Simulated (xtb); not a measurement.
**[C2H2NS2]+ (SMILES c1ns[cH+]s1): GFN2-xTB**

Aim: the vertical ionisation energy of [C2H2NS2]+ at GFN2-xTB, from 2 runs. 

Program for the calculation: xtb 6.7.1.

5 further runs of the same task are left out: 5 set aside as unsound or not needed.

### 1 Starting point

[C2H2NS2]+: 7 atoms, total charge +1, spin state singlet. As SMILES, `c1ns[cH+]s1`. The shape is that of a GFN2-xTB optimisation.

Bond lengths: C1–N2 1.273 Å, N2–S3 1.607 Å, S3–C4 1.689 Å, C1–S5 1.742 Å, C4–S5 1.680 Å, C1–H6 1.078 Å, C4–H7 1.077 Å. Angles: C1–N2–S3 118.5°, N2–C1–S5 117.7°, N2–S3–C4 96.1°, S3–C4–S5 115.8°, C1–S5–C4 91.8°, N2–C1–H6 121.8°, S5–C1–H6 120.4°, S3–C4–H7 122.6°, S5–C4–H7 121.6°.

### 2 Energy and gradient at GFN2-xTB

File mol.xyz:

```xyz
7

C     -0.70513000     0.57768000     0.80468000
N     -0.05203000    -0.38271000     1.32655000
S      0.92715000    -1.24428000     0.38761000
C      0.61107000    -0.38861000    -1.03380000
S     -0.48206000     0.88024000    -0.89631000
H     -1.37621000     1.19025000     1.38482000
H      1.07721000    -0.63256000    -1.97355000
```

The run is started by

```console
$ xtb mol.xyz --json --gfn 2 -c 1 --uhf 0 --grad > out.txt 2> xtb.err
```

Log:

```text
* xtb version 6.7.1
[...]
          :  # basis functions                  34          :
[...]
          :  # electrons                        26          :
[...]
          :  Hamiltonian                  GFN2-xTB          :
[...]
          :  net charge                          1          :
          :  unpaired electrons                  0          :
[...]
   *** convergence criteria satisfied after 11 iterations ***
[...]
         ::                     SUMMARY                     ::
         :::::::::::::::::::::::::::::::::::::::::::::::::::::
         :: total energy             -14.229171411482 Eh    ::
         :: gradient norm              0.000526438893 Eh/a0 ::
         :: HOMO-LUMO gap              2.973552726387 eV    ::
         ::.................................................::
         :: SCC energy               -14.369686072803 Eh    ::
         :: -> isotropic ES            0.109536192923 Eh    ::
         :: -> anisotropic ES         -0.000295690863 Eh    ::
         :: -> anisotropic XC          0.008131431220 Eh    ::
         :: -> dispersion             -0.005593443664 Eh    ::
         :: repulsion energy           0.140514661321 Eh    ::
         :: add. restraining           0.000000000000 Eh    ::
         :: total charge               1.000000000000 e     ::
         :::::::::::::::::::::::::::::::::::::::::::::::::::::
[...]
        13        2.0000           -0.6261747             -17.0391 (HOMO)
        14                         -0.5168987             -14.0655 (LUMO)
[...]
     #   Z          covCN         q      C6AA      α(0)
     1   6 C        3.103     0.045    26.858     8.492
     2   7 N        1.914    -0.154    25.124     7.432
     3  16 S        2.469     0.527   121.424    18.546
     4   6 C        2.886    -0.080    29.995     8.979
     5  16 S        2.330     0.354   127.445    19.000
     6   1 H        0.926     0.154     1.367     1.828
     7   1 H        0.926     0.155     1.361     1.824
[...]
     #   Z sym  total        # sym  WBO       # sym  WBO       # sym  WBO
 ---------------------------------------------------------------------------
     1   6 C    3.947 --     2 N    1.698     5 S    1.183     6 H    0.935
     2   7 N    3.219 --     1 C    1.698     3 S    1.341     5 S    0.106
     3  16 S    3.085 --     4 C    1.455     2 N    1.341     5 S    0.176
     4   6 C    3.946 --     3 S    1.455     5 S    1.435     7 H    0.948
     5  16 S    2.914 --     4 C    1.435     1 C    1.183     3 S    0.176
                             2 N    0.106
     6   1 H    0.976 --     1 C    0.935
     7   1 H    0.976 --     4 C    0.948
 ---------------------------------------------------------------------------
[...]
molecular dipole:
                 x           y           z       tot (Debye)
 q only:        0.378      -0.269      -0.550
   full:        0.361      -0.182      -0.748       2.162
molecular quadrupole (traceless):
[...]
          | TOTAL ENERGY              -14.229171411482 Eh   |
          | GRADIENT NORM               0.000526438893 Eh/α |
          | HOMO-LUMO GAP               2.973552726387 eV   |
           -------------------------------------------------
[...]
```

Standard error:

```text
normal termination of xtb
```

It took 0.03 s on 1 thread of Intel Xeon 6975P-C (Granite Rapids), shared host.

### 3 Doublet [C2H2NS2]2+: the energy at GFN2-xTB

File detailed.inp:

```
$chrg 2
$spin 1
$end
```

File coord:

```
$coord
     -1.332502582257      1.091656987674      1.520624817964  c
     -0.098322450264     -0.723217085156      2.506816190622  n
      1.752059576447     -2.351348422349      0.732476743166  s
      1.154754942975     -0.734366469291     -1.953598867638  c
     -0.910961375637      1.663412523941     -1.693780422763  s
     -2.600659989971      2.249246519836      2.616930531904  h
      2.035631878708     -1.195365157393     -3.729468993255  h
$end
```

The run is started by

```console
$ xtb coord --sp --iterations 500 -I detailed.inp --json | tee coord.out
```

Log, cut to the lines that bear on the results:

```text
* xtb version 6.7.1
[...]
          :  # basis functions                  34          :
[...]
          :  # electrons                        25          :
[...]
          :  Hamiltonian                  GFN2-xTB          :
[...]
          :  net charge                          2          :
          :  unpaired electrons                  1          :
[...]
   *** convergence criteria satisfied after 16 iterations ***
[...]
         ::                     SUMMARY                     ::
         :::::::::::::::::::::::::::::::::::::::::::::::::::::
         :: total energy             -13.490794535819 Eh    ::
         :: gradient norm              0.052044832936 Eh/a0 ::
         :: HOMO-LUMO gap              3.406105853724 eV    ::
         ::.................................................::
         :: SCC energy               -13.631309197136 Eh    ::
         :: -> isotropic ES            0.413162786804 Eh    ::
         :: -> anisotropic ES         -0.010716873230 Eh    ::
         :: -> anisotropic XC          0.008122107068 Eh    ::
         :: -> dispersion             -0.005174165199 Eh    ::
         :: repulsion energy           0.140514661317 Eh    ::
         :: add. restraining           0.000000000000 Eh    ::
         :: total charge               2.000000000000 e     ::
         :::::::::::::::::::::::::::::::::::::::::::::::::::::
[...]
        13        1.3329           -0.8431886             -22.9443 (HOMO)
        14                         -0.7180165             -19.5382 (LUMO)
[...]
molecular dipole:
                 x           y           z       tot (Debye)
 q only:        0.616      -0.521      -0.652
   full:        0.568      -0.435      -0.733       2.604
molecular quadrupole (traceless):
[...]
          | TOTAL ENERGY              -13.490794535819 Eh   |
          | GRADIENT NORM               0.052044832936 Eh/α |
          | HOMO-LUMO GAP               3.406105853724 eV   |
           -------------------------------------------------
[...]
```

Standard error:

```text
normal termination of xtb
```

It took 0.038 s on 1 thread of Intel Xeon 6975P-C (Granite Rapids), shared host.

### 4 Summary of results

Level: GFN2-xTB.

| quantity | value |
| --- | --- |
| singlet [C2H2NS2]+: total energy | -14.22917 Eh |
| singlet [C2H2NS2]+: HOMO energy | -17.04 eV |
| singlet [C2H2NS2]+: LUMO energy | -14.07 eV |
| singlet [C2H2NS2]+: HOMO–LUMO gap | 2.97 eV |
| singlet [C2H2NS2]+: dispersion energy | -14.69 kJ/mol |
| singlet [C2H2NS2]+: largest force on an atom | 0.015 eV/Å |
| singlet [C2H2NS2]+: mean polarisability (D4 model) | 66.1 bohr³ |
| doublet [C2H2NS2]2+: total energy | -13.49079 Eh |
| doublet [C2H2NS2]2+: HOMO energy (partly filled) | -22.94 eV |
| doublet [C2H2NS2]2+: LUMO energy | -19.54 eV |
| doublet [C2H2NS2]2+: dispersion energy | -13.58 kJ/mol |
| doublet [C2H2NS2]2+: mean polarisability (D4 model) | 63.5 bohr³ |
| vertical ionisation energy (to the doublet dication) | 20.092 eV |

What this shows: Removing an electron at fixed nuclei costs 20.09 eV (463 kcal/mol). No empirical shift is applied, and without it xTB methods put this difference several eV too high.
